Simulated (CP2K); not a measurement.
**PM6 run of C3H6FN (SMILES C=C(F)NC)**

Aim: the vertical electron affinity of C3H6FN at PM6, from 2 runs. 

The results are computed with CP2K 2026.2.

### 1 Starting point

C3H6FN has 11 atoms, charge 0, and is taken as a singlet. SMILES: `C=C(F)NC`. The coordinates come from a GFN2-xTB relaxation. This is one conformer, not always the lowest.

Bond lengths: C1–C2 1.327 Å, C2–F3 1.352 Å, C2–N4 1.374 Å, N4–C5 1.447 Å, C1–H6 1.072 Å, C1–H7 1.072 Å, N4–H8 1.009 Å, C5–H9 1.089 Å, C5–H10 1.097 Å, C5–H11 1.088 Å. Some angles: C1–C2–F3 119.5°, C1–C2–N4 127.7°, F3–C2–N4 112.7°, C2–N4–C5 121.0°, C2–C1–H6 121.2°, C2–C1–H7 120.5°, C2–N4–H8 112.8°, C5–N4–H8 114.8°, N4–C5–H9 108.6°, N4–C5–H10 112.7°.

### 2 The energy at PM6

Input file molecule.xyz:

```xyz
11

C     -1.848530     0.783150    -0.099620
C     -0.530770     0.632810    -0.059570
F      0.250110     1.685330     0.274110
N      0.198790    -0.479880    -0.401660
C      1.512260    -0.711470     0.160320
H     -2.492350    -0.034480    -0.355350
H     -2.293490     1.736790     0.104320
H     -0.371580    -1.306530    -0.501450
H      2.016180    -1.469550    -0.437450
H      1.472780    -1.048000     1.203510
H      2.086590     0.211840     0.112850
```

Input file job.inp:

```
&GLOBAL
  PROJECT job
  RUN_TYPE ENERGY
  PRINT_LEVEL MEDIUM
&END GLOBAL

&FORCE_EVAL
  METHOD QUICKSTEP
  &DFT
    ! Quickstep
    &QS
      METHOD PM6
      EPS_DEFAULT 1.0E-10
      &SE
        &COULOMB
          CUTOFF [angstrom] 50
          RC_RANGE [angstrom] 0
        &END COULOMB
        &EXCHANGE
          CUTOFF [angstrom] 50
          RC_RANGE [angstrom] 0
        &END EXCHANGE
      &END SE
    &END QS
    ! isolated system
    &POISSON
      PERIODIC NONE
      POISSON_SOLVER ANALYTIC
    &END POISSON
    ! SCF settings
    &SCF
      SCF_GUESS ATOMIC
      EPS_SCF 1.0E-06
      MAX_SCF 80
      ADDED_MOS 4
      &DIAGONALIZATION
        ALGORITHM STANDARD
      &END DIAGONALIZATION
      &MIXING
        METHOD DIRECT_P_MIXING
        ALPHA 0.4
      &END MIXING
    &END SCF
    &PRINT
      &MOMENTS
        PERIODIC F
        REFERENCE COM
        MAX_MOMENT 1
      &END MOMENTS
      &MO ON
        ENERGIES T
        OCCUPATION_NUMBERS T
        NDIGITS 6
        &EACH
          QS_SCF 0
        &END EACH
        ADD_LAST NUMERIC
      &END MO
      &HIRSHFELD OFF
      &END HIRSHFELD
    &END PRINT
  &END DFT
  &SUBSYS
    &CELL
      ABC 20.6 19.2 17.7
      PERIODIC NONE
    &END CELL
    &TOPOLOGY
      COORD_FILE_NAME molecule.xyz
      COORD_FILE_FORMAT XYZ
      &CENTER_COORDINATES
      &END CENTER_COORDINATES
    &END TOPOLOGY
  &END SUBSYS
&END FORCE_EVAL
```

The run is started by

```sh
$ OMP_NUM_THREADS=1 cp2k.psmp -i job.inp -o job.out
```

Log, cut to the lines that bear on the results:

```text
CP2K| version string:                                       CP2K version 2026.2
[...]
 GLOBAL| Method name                                                        CP2K
[...]
 GLOBAL| Run type                                                         ENERGY
[...]
                             - Atoms:                                         11
[...]
                             - Spherical basis functions:                     26
[...]
 Number of electrons:                                                         30
[...]
     1 P_Mix/Diag. 0.40E+00    0.0     0.85061580       -32.7445787895 -3.27E+01
[...]
    17 DIIS/Diag.  0.39E-06    0.0     0.00000061       -40.3926053797 -1.23E-11
  *** SCF run converged in    17 steps ***
  Core-core repulsion energy [eV]:                           2374.56679087082102
  Core Hamiltonian energy [eV]:                             -1798.12981584219528
  Two-electron integral energy [eV]:                        -3351.15132996364900
  Electronic energy [eV]:                                   -3473.70548082401956
  Total energy [eV]:                                        -1099.13868995319876
  Atomic reference energy [eV]:                              1097.70241959444479
  Heat of formation [kcal/mol]:                               -33.12118393176815
[...]
 SE_DIPOLE| Moment [Debye]         -1.05807432       2.41311952      -0.64583450
 SE_DIPOLE| Derivative [a.u.]       0.00000000       0.00000000       0.00000000
 ENERGY| Total FORCE_EVAL ( QS ) energy [hartree]            -40.392605379691958
[...]
```

Run time: 0.44 s. Hardware: 1 thread of Arm Neoverse N1, shared host; peak memory 0.13 GiB.

### 3 The doublet anion, same level

molecule.xyz is that of step 2.

Input file molecule.inp:

```
&GLOBAL
   PROJECT_NAME molecule
   RUN_TYPE ENERGY
   PRINT_LEVEL MEDIUM
&END GLOBAL

&FORCE_EVAL
   METHOD QUICKSTEP
   &DFT
      CHARGE -1
      MULTIPLICITY 2
      SPIN_POLARIZED T
      &QS
         METHOD PM6
         EPS_DEFAULT 1.0E-10
         &SE
            &COULOMB
               CUTOFF [angstrom] 50
               RC_RANGE [angstrom] 0
            &END COULOMB
            &EXCHANGE
               CUTOFF [angstrom] 50
               RC_RANGE [angstrom] 0
            &END EXCHANGE
         &END SE
      &END QS
      &POISSON
         PERIODIC NONE
         POISSON_SOLVER ANALYTIC
      &END POISSON
      &SCF
         SCF_GUESS ATOMIC
         EPS_SCF 1.0E-06
         MAX_SCF 80
         ADDED_MOS 4
         &DIAGONALIZATION
            ALGORITHM STANDARD
         &END DIAGONALIZATION
         &MIXING
            METHOD DIRECT_P_MIXING
            ALPHA 0.4
         &END MIXING
      &END SCF
      &PRINT
         &MOMENTS
            PERIODIC F
            REFERENCE COM
            MAX_MOMENT 1
         &END MOMENTS
         &MO ON
            ENERGIES T
            OCCUPATION_NUMBERS T
            NDIGITS 6
            &EACH
               QS_SCF 0
            &END EACH
            ADD_LAST NUMERIC
         &END MO
         &HIRSHFELD OFF
         &END HIRSHFELD
      &END PRINT
   &END DFT
   &SUBSYS
      &CELL
         ABC [angstrom] 20.6 19.2 17.7
         PERIODIC NONE
      &END CELL
      &TOPOLOGY
         COORD_FILE_NAME molecule.xyz
         COORD_FILE_FORMAT XYZ
         &CENTER_COORDINATES
         &END CENTER_COORDINATES
      &END TOPOLOGY
   &END SUBSYS
&END FORCE_EVAL
```

The run is started by

```sh
$ OMP_NUM_THREADS=1 cp2k.psmp -i molecule.inp -o molecule.out
```

Log, cut to the lines that bear on the results:

```text
CP2K| version string:                                       CP2K version 2026.2
[...]
 GLOBAL| Method name                                                        CP2K
[...]
 GLOBAL| Run type                                                         ENERGY
[...]
                             - Atoms:                                         11
[...]
                             - Spherical basis functions:                     26
[...]
 Number of electrons:                                                         16
[...]
     1 P_Mix/Diag. 0.40E+00    0.0     0.40268725       -32.9785943257 -3.30E+01
[...]
    41 DIIS/Diag.  0.14E-06    0.0     0.00000058       -40.3678162927 -2.20E-12
  *** SCF run converged in    41 steps ***
  Core-core repulsion energy [eV]:                           2374.56679087082102
  Core Hamiltonian energy [eV]:                             -1832.49020587978362
  Two-electron integral energy [eV]:                        -3281.08145916775902
  Electronic energy [eV]:                                   -3473.03093546366335
  Total energy [eV]:                                        -1098.46414459284210
  Atomic reference energy [eV]:                              1097.70241959444479
  Heat of formation [kcal/mol]:                               -17.56579715202781
[...]
 SE_DIPOLE| Moment [Debye]         -4.03204926       2.66983811      -1.09574245
 SE_DIPOLE| Derivative [a.u.]       0.00000000       0.00000000       0.00000000
 ENERGY| Total FORCE_EVAL ( QS ) energy [hartree]            -40.367816292745388
[...]
```

Run time: 0.57 s. Hardware: 1 thread of Arm Neoverse N1, shared host; peak memory 0.14 GiB.

### 4 What came out

At PM6:

| quantity | value |
| --- | --- |
| singlet C3H6FN: total energy | -40.39261 Eh |
| singlet C3H6FN: dipole moment | 2.71 D |
| singlet C3H6FN: HOMO energy | -8.89 eV |
| singlet C3H6FN: LUMO energy | 1.07 eV |
| singlet C3H6FN: HOMO–LUMO gap | 9.96 eV |
| singlet C3H6FN: heat of formation | -33.1 kcal/mol |
| doublet anion: total energy | -40.36782 Eh |
| doublet anion: HOMO energy (highest over α and β) | 0.29 eV |
| doublet anion: LUMO energy (lowest over α and β) | 8.13 eV |
| doublet anion: heat of formation | -17.6 kcal/mol |
| vertical electron affinity (to the doublet anion) | -0.675 eV |

In words: The anion lies 0.67 eV (15.6 kcal/mol) above the neutral: the electron isn't bound at this level. The HOMO (doublet anion) lies at positive energy, 0.29 eV: the electron is unbound at this level or held by a compact basis; values depend on the basis.
